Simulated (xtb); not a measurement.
# GFN2-xTB run of BSiNH8 (SMILES [NH3+][BH2-][SiH3])

We compute a geometry optimisation of BSiNH8. 

The calculation is run with xtb 6.7.1 later snapshot.

1 further run of the same task is left out (set aside as unsound or not needed).

## Step 1: The structure to begin with

The species is BSiNH8 (11 atoms), meant as a singlet with charge 0. SMILES: `[NH3+][BH2-][SiH3]`. All atoms were displaced at random from a relaxed shape. The run starts from this shape.

Bond lengths: N1–B2 1.659 Å, B2–Si3 1.924 Å, N1–H4 0.991 Å, N1–H5 0.966 Å, N1–H6 0.986 Å, B2–H7 1.243 Å, B2–H8 1.092 Å, Si3–H9 1.476 Å, Si3–H10 1.446 Å, Si3–H11 1.539 Å. Some angles: N1–B2–Si3 105.3°, N1–B2–H7 104.7°, N1–B2–H8 111.6°, Si3–B2–H7 106.4°, Si3–B2–H8 118.6°, B2–N1–H4 109.3°, B2–N1–H5 108.6°, B2–N1–H6 104.6°, B2–Si3–H9 122.1°, B2–Si3–H10 115.8°.

## Step 2: A structure relaxation at GFN2-xTB

The input, detailed.inp:

```
$opt
   engine=lbfgs
$end
```

The input, start.xyz:

```xyz
11

N     -1.18686000     0.83278000    -0.23028000
B      0.26845000     0.25380000    -0.77636000
Si     0.90727000    -0.90761000     0.61769000
H     -1.75497000     0.07224000     0.05519000
H     -1.54352000     1.44246000    -0.88978000
H     -0.95157000     1.44050000     0.50966000
H     -0.02485000    -0.47928000    -1.73583000
H      0.91804000     1.06065000    -1.12260000
H      2.16380000    -1.67193000     0.48738000
H     -0.05379000    -1.85492000     1.13776000
H      1.26315000    -0.17400000     1.92283000
```

Launch:

```
xtb start.xyz --input detailed.inp --opt normal -u 0 > out.txt
```

Output:

```text
* xtb version 6.7.1
[...]
          :  # basis functions                  26          :
[...]
          :  # electrons                        20          :
[...]
          :  Hamiltonian                  GFN2-xTB          :
[...]
          :  net charge                          0          :
          :  unpaired electrons                  0          :
[...]
   *** convergence criteria satisfied after 13 iterations ***
[...]
   *** GEOMETRY OPTIMIZATION CONVERGED AFTER 6 CYCLES ***
[...]
   *** convergence criteria satisfied after 3 iterations ***
[...]
         ::                     SUMMARY                     ::
         :::::::::::::::::::::::::::::::::::::::::::::::::::::
         :: total energy              -9.941412518770 Eh    ::
         :: gradient norm              0.000602906358 Eh/a0 ::
         :: HOMO-LUMO gap              4.972756619861 eV    ::
         ::.................................................::
         :: SCC energy               -10.049992470626 Eh    ::
         :: -> isotropic ES            0.051088148640 Eh    ::
         :: -> anisotropic ES          0.009236757409 Eh    ::
         :: -> anisotropic XC          0.005946286823 Eh    ::
         :: -> dispersion             -0.006026493547 Eh    ::
         :: repulsion energy           0.108579951855 Eh    ::
         :: add. restraining           0.000000000000 Eh    ::
         :: total charge               0.000000000000 e     ::
         :::::::::::::::::::::::::::::::::::::::::::::::::::::
[...]
        10        2.0000           -0.3254288              -8.8554 (HOMO)
        11                         -0.1426834              -3.8826 (LUMO)
[...]
     #   Z          covCN         q      C6AA      α(0)
     1   7          3.384    -0.243    26.334     7.622
     2   5          3.593     0.087    20.477     7.430
     3  14          3.677     0.372   100.525    19.210
     4   1          0.860     0.204     1.086     1.632
     5   1          0.860     0.206     1.076     1.625
     6   1          0.860     0.204     1.086     1.633
     7   1          0.929    -0.167     8.641     4.596
     8   1          0.929    -0.168     8.652     4.600
     9   1          0.917    -0.146     7.485     4.279
    10   1          0.911    -0.176     9.140     4.729
    11   1          0.911    -0.173     8.971     4.685
[...]
molecular dipole:
                 x           y           z       tot (Debye)
 q only:       -1.686       1.074       0.072
   full:       -2.108       1.367       0.027       6.386
molecular quadrupole (traceless):
[...]
          | TOTAL ENERGY               -9.941412518770 Eh   |
          | GRADIENT NORM               0.000602906358 Eh/α |
          | HOMO-LUMO GAP               4.972756619861 eV   |
           -------------------------------------------------
[...]
```

Standard error:

```text
normal termination of xtb
```

It took 0.034 s on 1 thread of Arm Neoverse V2, shared host.

Steps, from the record of the run:

```
step  energy from the first frame kept (eV)
   0                                 0.0000
   1                                -0.3746
   2                                -0.4205
   3                                -0.4308
   4                                -0.4338
   5                                -0.4344
   6                                -0.4345
   7                                -0.4345
```

After the run. Bond lengths: N1–B2 1.664 Å, B2–Si3 1.973 Å, N1–H4 1.014 Å, N1–H5 1.015 Å, N1–H6 1.014 Å, B2–H7 1.195 Å, B2–H8 1.195 Å, Si3–H9 1.469 Å, Si3–H10 1.488 Å, Si3–H11 1.486 Å. Some angles: N1–B2–Si3 106.0°, N1–B2–H7 104.6°, N1–B2–H8 104.5°, Si3–B2–H7 114.8°, Si3–B2–H8 114.9°, B2–N1–H4 108.6°, B2–N1–H5 110.0°, B2–N1–H6 108.7°, B2–Si3–H9 119.7°, B2–Si3–H10 112.9°.

## Step 3: Summary of results

Level: GFN2-xTB.

| quantity | value |
| --- | --- |
| total energy at the end | -9.94141 Eh |
| dipole moment | 6.39 D |
| HOMO energy | -8.86 eV |
| LUMO energy | -3.88 eV |
| HOMO–LUMO gap | 4.97 eV |
| dispersion energy | -15.82 kJ/mol |
| mean polarisability (D4 model) | 62.0 bohr³ |

In words: At the final geometry: Bond lengths: N1–B2 1.664 Å, B2–Si3 1.973 Å, N1–H4 1.014 Å, N1–H5 1.015 Å, N1–H6 1.014 Å, B2–H7 1.195 Å, B2–H8 1.195 Å, Si3–H9 1.469 Å, Si3–H10 1.488 Å, Si3–H11 1.486 Å. Some angles: N1–B2–Si3 106.0°, N1–B2–H7 104.6°, N1–B2–H8 104.5°, Si3–B2–H7 114.8°, Si3–B2–H8 114.9°, B2–N1–H4 108.6°, B2–N1–H5 110.0°, B2–N1–H6 108.7°, B2–Si3–H9 119.7°, B2–Si3–H10 112.9°. 
